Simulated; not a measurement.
Pulling on the O1–H2 bond in OH (multiplicity 2 held). Energies count from the point at 0.977 Å.


R- and RO- levels are restricted; in cc, def2 and unpolarised 6-31G sets they are followed outwards from rest. U- levels take the lowest unrestricted solution at each point, which mixes spins at long bonds. Active spaces are followed from rest. Full CI gives the lowest state of the spin. Levels need not reach the same state.

Frozen-core correlation.

Programs: an electronic-structure code (Gaussian basis) for Hartree–Fock, density functionals and correlated methods. Each number belongs to the level named beside it.

```csv
level,energy at R = 3.907 Å (kcal/mol)
RO-HF/cc-pVDZ,241.06
U-HF/cc-pVDZ,64.10
U-MP2/cc-pVDZ,93.74
U-SCS-MP2/cc-pVDZ,94.15
U-CCSD(T)/cc-pVDZ,94.17
"CASSCF(7,5)/cc-pVDZ",___
"FIC-NEVPT4(SD) on CASSCF(7,5)/cc-pVDZ",94.02
"FIC-MRCISD+Q on CASSCF(7,5)/cc-pVDZ",93.96
FCI/cc-pVDZ,94.38
```

Problem. Complete the blanks.

Solution. 
- CASSCF(7,5)/cc-pVDZ, energy at R = 3.907 Å (kcal/mol): 80.36

Doubts at one or more of the structures used: a restricted determinant that unrestricted orbitals would lower (RO-HF/cc-pVDZ); a spin-contaminated determinant (U-HF/cc-pVDZ, U-MP2/cc-pVDZ, U-SCS-MP2/cc-pVDZ, U-CCSD(T)/cc-pVDZ).

The program is a code for electronic structure.
